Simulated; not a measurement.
in.yaml

```yaml
crystal:
  periodic: [false, false, false]
  atoms:
    - {symbol: Si, position_ang: [0.000000, 0.000000, 0.000000]}
    - {symbol: F, position_ang: [0.000000, 0.000000, 1.912000]}
basis:
  gaussian: {orbitals: 6-31G}
total_charge: 1
magnetization: {spin_polarized: false, initial_magnetization: 3}
correlation: {method: sc_nevpt2, electrons: valence, active_space: {window: {electrons: 6, orbitals: 6}}}
output: {forces: true}
```

```sh
$ dft run in.yaml --threads 1 --pin off --events-out ev --progress --plain --max-ram 2393MiB
```

**Question.** One thing in this input was set wrong on purpose, beside settings that are merely unusual. What is the gravest fault, and what does the program do?

**Answer.** Multiplicity of wrong parity. How the run ends: refused.
```
Error: a molecule whose nuclei and cores have a total charge of 23 cannot have a net charge of 1 together with 3 unpaired electrons
```

Timing: the run behind this (2 atoms in its input) lasted 0.03 s of wall time on one thread of Arm Neoverse V2. The host was shared, so the time is rough. The program was a development build.
